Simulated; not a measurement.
1T (CdI2-type) ZrS₂: equilibrium volume per atom by level of theory

No measured value is used here.

```tsv
level (code)	value (Å³/atom)
LDA	[?]
PBE	26.54
PBE-D4	22.36
r²SCAN-D4	23.20
```

Q: Some entries are withheld; supply them.

A: 
- LDA, value (Å³/atom): 21.09

LDA, PBE: the cell comes from a level without a dispersion term, which matters for the spacing of layers, chains or molecules. Cutoffs and k meshes differ between the levels. The program's density-functional and Hartree–Fock values are scalar-relativistic unless marked +SOC, with PAW data made under PBE.
